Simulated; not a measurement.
The C1–H2 bond of CH4 (SMILES C) is stretched (multiplicity 1, the rest rigid).
Geometry at rest (charge 0, multiplicity 1):
```xyz
5

C      0.000     0.000     0.000
H     -0.710    -0.273    -0.779
H      0.126     1.082     0.013
H     -0.376    -0.333     0.967
H      0.959    -0.475    -0.200
```

Cores are frozen in the correlated methods.

Programs: an electronic-structure code (Gaussian orbitals). Values without a source in brackets are computed.

Energies above the point at 1.089 Å (the B3LYP-D3(BJ) bond length), FCI/6-31G (kcal/mol): 7.04 at 0.980 Å; 2.89 at 1.198 Å; 107.15 at 3.485 Å.

Task: Take the last value as the depth D of a Morse curve D(1 − e^(−a(R − R₀)))², fit a and R₀ to the two near points, and test it at 1.470 and 1.906 Å.

Result: 
With D = 107.1, both near points (counted from the curve's value at 1.089 Å) are met by a = 1.89 Å⁻¹ and R₀ = 1.102 Å, so k = 2Da² = 762 kcal/(mol Å²). The curve then gives 26.8 and 65.2 kcal/mol; the level itself gives 26.6 and 67.0, so Morse is off by 0.2 and -1.8.

The program is an electronic-structure code.
